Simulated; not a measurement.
# H₄OSSi: a barrier at many levels of theory

Aim: the barrier and energy of one elementary step (S2–H4 formed, Si1–S2 loosened, O3–H4 broken) from LDA up to coupled cluster, on fixed structures, to see where each rung fails.

Computed with an electronic-structure code, Gaussian basis. Level: single points in def2-TZVPP on PBE0-D4/def2-TZVP structures.

Levels: SPW92, PBE-D4, BLYP-D4, r2SCAN-D4, B97M-V, PBE0-D4, B3LYP-D4, r2SCAN0-D4, BHLYP-D4, CAM-B3LYP-D4, wB97X-V, wB97M-V, B2PLYP, PBE-QIDH, RPA on PBE, Hartree-Fock, MP2, CCSD, CCSD(T). The reference is CCSD(T) at the basis limit, from triple and quadruple zeta. Zero-point energies come from PBE0-D4 vibrations.

Correlated methods freeze the cores. B3LYP uses VWN-RPA correlation. B2PLYP carries no dispersion term here.

42 further runs of the same task are left out: 42 set aside as unsound or not needed.

### Step 1. The three structures

Charge 0, multiplicity 1. The folders r, ts and p hold the start, the saddle and the end; their coordinates stand in the first inputs.

| pair | r (Å) | ts (Å) | p (Å) |
| --- | --- | --- | --- |
| S2–H4 | 3.330 | 1.423 | 1.345 |
| Si1–S2 | 2.133 | 2.427 | 2.514 |
| O3–H4 | 0.959 | 1.741 | 3.036 |

### Step 2. SPW92/def2-TZVPP

File r/in.yaml:

```yaml
crystal:
  periodic: [false, false, false]
  atoms:
    - {symbol: Si, position_ang: [-0.303040, -0.225887, 0.384534]}
    - {symbol: S, position_ang: [1.679782, -0.648712, -0.278074]}
    - {symbol: O, position_ang: [-0.913193, 1.172057, -0.222861]}
    - {symbol: H, position_ang: [-0.379802, 1.963056, -0.125751]}
    - {symbol: H, position_ang: [-1.256650, -1.267061, -0.051700]}
    - {symbol: H, position_ang: [-0.159522, -0.191883, 1.861484]}
    - {symbol: H, position_ang: [1.332426, -0.801669, -1.567633]}
basis:
  gaussian: {orbitals: def2-TZVPP}
hamiltonian: {xc: lda}
```

File ts/in.yaml:

```yaml
crystal:
  periodic: [false, false, false]
  atoms:
    - {symbol: Si, position_ang: [-0.685348, -0.131043, 0.574944]}
    - {symbol: S, position_ang: [1.519923, 0.017328, -0.427922]}
    - {symbol: O, position_ang: [-1.024356, 1.266784, 0.000769]}
    - {symbol: H, position_ang: [0.620227, 1.113459, -0.549888]}
    - {symbol: H, position_ang: [-1.207529, -1.396974, -0.009609]}
    - {symbol: H, position_ang: [-0.325462, -0.353514, 2.000853]}
    - {symbol: H, position_ang: [1.102544, -0.516140, -1.589146]}
basis:
  gaussian: {orbitals: def2-TZVPP}
hamiltonian: {xc: lda}
```

File p/in.yaml:

```yaml
crystal:
  periodic: [false, false, false]
  atoms:
    - {symbol: Si, position_ang: [-0.844068, -0.153336, 0.570566]}
    - {symbol: S, position_ang: [1.413586, -0.230654, -0.531740]}
    - {symbol: O, position_ang: [-1.505557, 1.038605, -0.118885]}
    - {symbol: H, position_ang: [1.520153, 1.100359, -0.366395]}
    - {symbol: H, position_ang: [-1.142418, -1.575893, 0.232858]}
    - {symbol: H, position_ang: [-0.258684, -0.096867, 1.941988]}
    - {symbol: H, position_ang: [0.816987, -0.082313, -1.728392]}
basis:
  gaussian: {orbitals: def2-TZVPP}
hamiltonian: {xc: lda}
```

Each run has its own folder and the same command.

Launch:

```sh
$ dft run in.yaml --threads 2 --pin off --events-out ev --progress --plain --max-ram 4352MiB
```

The runs that follow: PBE-D4/def2-TZVPP; BLYP-D4/def2-TZVPP; r2SCAN-D4/def2-TZVPP; B97M-V/def2-TZVPP; PBE0-D4/def2-TZVPP; B3LYP-D4/def2-TZVPP; r2SCAN0-D4/def2-TZVPP; BHLYP-D4/def2-TZVPP; CAM-B3LYP-D4/def2-TZVPP; wB97X-V/def2-TZVPP; wB97M-V/def2-TZVPP; B2PLYP/def2-TZVPP; PBE-QIDH/def2-TZVPP; RPA on PBE/def2-TZVPP; CCSD(T)/def2-TZVPP; MP2/def2-QZVPP; Vibrations of the start structure; Vibrations of the end structure.

Before running it: what results should come out? Wanted: barrier, CCSD(T)/CBS; reverse barrier, CCSD(T)/CBS; step energy, CCSD(T)/CBS; barrier with zero-point energy; step energy with zero-point energy; imaginary mode at the saddle; largest T1 diagnostic.

As calculated:

| quantity | value |
| --- | --- |
| barrier, CCSD(T)/CBS | 227.4 kJ/mol |
| reverse barrier, CCSD(T)/CBS | 16.3 kJ/mol |
| step energy, CCSD(T)/CBS | +211.0 kJ/mol |
| barrier with zero-point energy | 214.5 kJ/mol |
| step energy with zero-point energy | +202.8 kJ/mol |
| imaginary mode at the saddle | 523i cm⁻¹ |
| largest T1 diagnostic | 0.017 |

**Reading.** CAM-B3LYP-D4 is the best functional here (-0.2 kJ/mol from CCSD(T)/CBS); SPW92 is the worst (-33.4 kJ/mol). Mean unsigned error by rung: LDA 33.4, GGA 30.5, meta-GGA 8.8, hybrid 9.1, range-separated hybrid 1.4, double hybrid 6.1 kJ/mol. PBE-D4 gives a barrier 30.2 kJ/mol too low, outside chemical accuracy (1 kcal/mol, 4.2 kJ/mol). Every functional without exact exchange puts the forward barrier too low. The barrier rises with the share of exact exchange, from BLYP-D4 through B3LYP-D4 to BHLYP-D4 (-30.8, -9.7, +17.1 kJ/mol). Hartree-Fock, with no correlation, is off by +51.8 kJ/mol. Zero-point motion lowers the barrier by 12.9 kJ/mol.

Cost: 98 of the runs behind this (inputs of 3 to 7 atoms) needed 0.2 to 66 s of wall time each (median 3.2 s), on 2 threads of Arm Neoverse V1. Among them: BLYP-D4/def2-TZVPP (5 runs, 3 to 7 atoms), 0.3 to 2.3 s each; PBE0-D4/def2-TZVP relaxation (2 runs, 3 to 4 atoms), 1.1 to 4.1 s each; B3LYP-D4/def2-TZVPP (5 runs, 3 to 7 atoms), 0.35 to 3.5 s each; wB97X-V/def2-TZVPP (5 runs, 3 to 7 atoms), 0.9 to 8 s each; MP2/def2-QZVPP (4 runs, 4 to 7 atoms), 3 to 19 s each; PBE0-D4/def2-TZVP vibrational analysis (5 runs, 3 to 7 atoms), 1.4 to 66 s each. This isn't a like-for-like benchmark. The hosts were shared, and the program was a development build.
